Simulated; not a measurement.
Input (CCSD(T)/aug-cc-pV(D+d)Z):
A basis named .json is the Basis Set Exchange file of that set.

Input:
```yaml
crystal:
  periodic: [false, false, false]
  atoms:
    - {symbol: Al, position_ang: [-0.00000000, -0.00000000, -0.11870982]}
    - {symbol: H, position_ang: [0.00000000, 0.00000000, 1.54322771]}
basis:
  gaussian:
    orbitals: aug-cc-pV_D+d_Z.json
total_charge: 1
magnetization: {spin_polarized: true, initial_magnetization: 1}
correlation: {method: ccsd_t, electrons: outside_noble_gas}
```

End of the output:

```
integrals: 0.02 GiB planned
425 factors; integrals over basis functions are off by at most 6.7e-4 eV
mean field: 0.06 GiB planned
mean field evaluation 1: about -6589.7272 eV, gradient 6.4e0 eV
mean field evaluation 2: about -6589.7271 eV, gradient 6.4e0 eV
mean field evaluation 4: about -6590.2896 eV, gradient 9.6e-1 eV
mean field evaluation 8: about -6590.3133 eV, gradient 1.3e-3 eV
mean field evaluation 16: about -6590.3133 eV, gradient 1.3e-6 eV
mean field -6590.31332751 eV, -242.1895477112 hartree, gradient 1.3e-6 eV, S^2 0.784489; 0 other end points of the search recorded, 0 dependent functions left out
5 core orbitals not correlated
reference -6590.31332751 eV, -242.1895477112 hartree; 2, 1 occupied and 34, 35 virtual orbitals, 425 factors
second order -0.78128742 eV of doubles, -0.00000000 eV of singles
coupled cluster: 0.08 GiB planned
cycle   1  -0.99868965 eV  change   -2.2e-1 eV  update   4.9e-2
cycle   2  -1.13942798 eV  change   -1.4e-1 eV  update   2.5e-2
cycle   3  -1.15377801 eV  change   -1.4e-2 eV  update   8.6e-3
cycle   4  -1.15769297 eV  change   -3.9e-3 eV  update   2.6e-3
cycle   5  -1.15657532 eV  change    1.1e-3 eV  update   1.2e-3
cycle   6  -1.15746548 eV  change   -8.9e-4 eV  update   4.1e-4
cycle   7  -1.15735903 eV  change    1.1e-4 eV  update   1.2e-4
cycle   8  -1.15727461 eV  change    8.4e-5 eV  update   3.4e-5
cycle   9  -1.15730221 eV  change   -2.8e-5 eV  update   1.0e-5
cycle  10  -1.15729605 eV  change    6.2e-6 eV  update   2.8e-6
cycle  11  -1.15729667 eV  change   -6.2e-7 eV  update   6.5e-7
perturbative correction -0.01368099 eV, -0.0005027671 hartree
Total energy: -6591.48430517 eV, -242.2325803466 hartree
```

This state (charge 1, doublet) is run at the relaxed geometry of the species with charge 0 and multiplicity 1.
